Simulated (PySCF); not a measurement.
Gas-phase reaction: 2 CH3CHO (ethanal) + 2 H2 → C4H8 (1-butene) + 2 H2O

Method: PySCF energies plus ideal-gas RRHO corrections (1 bar). The comparison is the NASA 1993 polynomial table, which mixes measured and estimated data. S°(298 K) at PBE0/def2-TZVP differs from the NASA 1993 table for C4H8 (1-butene) (-15 J/mol/K); whether the harmonic model or the table's entry is off was not settled. † marks an energy on the PBE0/def2-TZVP geometry and frequencies; other levels use their own. MP2 freezes the core. 6-31G* has spherical d functions here. All species are closed-shell singlets. B3LYP is the form with VWN-RPA correlation. MP2 isn't extrapolated to the basis-set limit; its ΔH°(298 K) is -102.0 kJ in def2-SVP and -151.6 kJ in def2-TZVPP. The harmonic model lacks anharmonicity and excited electronic states, which grow with temperature; levels with a mode under 35 cm⁻¹ are left out. Internal rotation in CH3CHO (ethanal), C4H8 (1-butene) is treated as a harmonic vibration of one conformer, which makes the entropy rough.

```
level              ΔH°(298 K), kJ  minus table  ΔG°(600 K), kJ
-----------------  --------------  -----------  --------------
table                      -151.8            -           -87.9
B3LYP/def2-TZVP†            -96.4         55.4           -25.4
HF/6-31G*                   -54.4         97.4            17.1
M06-2X/def2-TZVP†          -125.2         26.6           -54.2
MP2/def2-SVP†              -102.0         49.8           -31.0
PBE/def2-SVP                -66.1         85.7             5.3
PBE0/def2-SVP†             -103.7         48.1           -32.7
PBE0/def2-TZVP             -127.7         24.1           -56.7
```
